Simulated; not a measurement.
The input, for the program:

```yaml
crystal:
  periodic: [false, false, false]
  atoms:
    - {symbol: F, position_ang: [0.000000, -0.189970, 2.185434]}
    - {symbol: B, position_ang: [0.000000, 0.665666, 1.189921]}
    - {symbol: Ge, position_ang: [0.000000, -0.060678, -0.721086]}
    - {symbol: H, position_ang: [0.000000, 0.813817, -1.988494]}
basis:
  gaussian: {orbitals: cc-pVDZ, point_charges: [{charge: 1.00, position_ang: [2.852, 0.252, -0.959]}]}
total_charge: 1
magnetization: {spin_polarized: true, initial_magnetization: 2}
correlation: {method: ccsd_t, electrons: outside_noble_gas, diis_vectors: 4}
```

```sh
$ dft run in.yaml --threads 1 --pin off --events-out ev --progress --plain --max-ram 2393MiB
```

Output:

```
631 factors; integrals over basis functions are off by at most 1.1e-3 eV
mean field evaluation 1: about -59847.0876 eV, gradient 3.7e1 eV
mean field evaluation 2: about -59847.1221 eV, gradient 3.7e1 eV
mean field evaluation 4: about -59852.9138 eV, gradient 3.2e0 eV
mean field evaluation 8: about -59853.0844 eV, gradient 2.3e-1 eV
mean field evaluation 16: about -59853.0868 eV, gradient 2.1e-6 eV
mean field evaluation 32: about -59850.3220 eV, gradient 8.3e0 eV
mean field evaluation 64: about -59849.2465 eV, gradient 3.9e0 eV
mean field evaluation 96: about -59845.8674 eV, gradient 6.7e-1 eV
mean field evaluation 128: about -59845.5885 eV, gradient 4.3e0 eV
mean field -59853.08678533 eV, -2199.5603694816 hartree, gradient 2.1e-6 eV, S^2 2.045238; 2 other end points of the search recorded, 0 dependent functions left out
determinant -59853.08678533 eV, -2199.5603694816 hartree, with singles and doubles -59862.07559833 eV, -2199.8907022664 hartree
determinant -59851.24362921 eV, -2199.4926347435 hartree, with singles and doubles -59859.90761588 eV, -2199.8110303809 hartree
16 core orbitals not correlated: weight in the atoms' cores, before any rotation towards them, 0.998 or more for the frozen orbitals, at most 0.002 for the correlated occupied ones
reference -59853.08678533 eV, -2199.5603694816 hartree; 8, 6 occupied and 36, 38 virtual orbitals, 631 factors
second order -8.32252100 eV of doubles, -0.00000000 eV of singles
cycle   1  -8.99105951 eV  change   -2.2e-3 eV  update   2.1e-3
cycle   2  -8.99098884 eV  change    7.1e-5 eV  update   1.5e-3
cycle   3  -8.99155086 eV  change   -5.6e-4 eV  update   9.3e-4
cycle   4  -8.99169469 eV  change   -1.4e-4 eV  update   3.0e-4
cycle   5  -8.99222216 eV  change   -5.3e-4 eV  update   1.3e-4
cycle   6  -8.99232046 eV  change   -9.8e-5 eV  update   6.8e-5
cycle   7  -8.99235625 eV  change   -3.6e-5 eV  update   4.2e-5
cycle   8  -8.99231262 eV  change    4.4e-5 eV  update   1.9e-5
cycle   9  -8.99228834 eV  change    2.4e-5 eV  update   1.1e-5
cycle  10  -8.99227973 eV  change    8.6e-6 eV  update   5.9e-6
perturbative correction -0.27915186 eV, -0.0102586416 hartree
Total energy: -59862.35821692 eV, -2199.9010883080 hartree
```

Ran on 1 thread of Intel Xeon Platinum 8259CL, shared host: 6.5 s wall, 0.18 GiB peak host memory.
